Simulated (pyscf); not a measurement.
`[OH2]` + `[OH][ZrH]([F])[F]` -> `[OH][Zr]([OH])([F])[F]` + `[H][H]` (four-centre exchange; singlet surface; H–O, H–Zr broken, O–Zr, H–H formed). Single points on ωB97X-D3(BJ)/def2-SVP structures (PySCF, gas phase). Energies in eV from the separated reactants.

```json
[
 {"level": "ωB97X-D3(BJ)/def2-TZVP", "barrier": "-0.28", "reaction energy": "-1.67"},
 {"level": "PBE/def2-TZVP", "barrier": "?", "reaction energy": "?"},
 {"level": "r²SCAN/def2-TZVP", "barrier": "-0.40", "reaction energy": "-1.72"},
 {"level": "B3LYP-D3(BJ)/def2-TZVP", "barrier": "-0.24", "reaction energy": "-1.66"},
 {"level": "PBE0-D3(BJ)/def2-TZVP", "barrier": "-0.29", "reaction energy": "-1.59"},
 {"level": "M06-2X/def2-TZVP", "barrier": "?", "reaction energy": "-1.70"}
]
```

**Question.** Some entries are withheld; supply them.

**Answer.** 
- PBE/def2-TZVP, barrier: -0.34
- PBE/def2-TZVP, reaction energy: -1.61
- M06-2X/def2-TZVP, barrier: -0.27

On the reactant side the descent ends in an adduct with a O–Zr contact (not fully relaxed), 0.75 eV under the separated species and 0.47 eV under the saddle at ωB97X-D3(BJ)/def2-TZVP. At ωB97X-D3(BJ)/def2-TZVP, PBE, r²SCAN, B3LYP-D3(BJ), PBE0-D3(BJ), M06-2X the saddle lies under the separated reactants, which points to a path from their complex (located at ωB97X-D3(BJ) alone). What is counted as formed (O–Zr) is already present as a longer contact in the reactant adduct; forming that adduct is a step of its own. At the saddle there is also a short H–Zr contact that neither side keeps. One saddle was located; it need not be the lowest between these sides. Elements past Kr carry the def2 core potentials, without spin-orbit coupling.
